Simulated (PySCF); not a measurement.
PySCF input:

```python
from pyscf import gto, scf, dft

mol = gto.M(
    atom='''
    N    -0.00000000   -0.00000000   -1.19434265
    N    -0.00000000   -0.00000000   -0.07337328
    O     0.00000000    0.00000000    1.10925144
    ''',
    basis='def2-tzvpd',
    charge=0,
    spin=0,
    verbose=4,
)

mf = dft.RKS(mol, xc='tpssh').density_fit(auxbasis='def2-universal-jkfit')
mf.grids.level = 3
mf.conv_tol = 1e-9
mf.max_cycle = 100
mf.max_memory = 1500
mf.kernel()
if not mf.converged:
    mf = mf.newton()
    mf.kernel(mf.make_rdm1())
mf.analyze()
```

Task: Predict the final energy.

Result: -184.75065 Eh (TPSSh/def2-TZVPD).
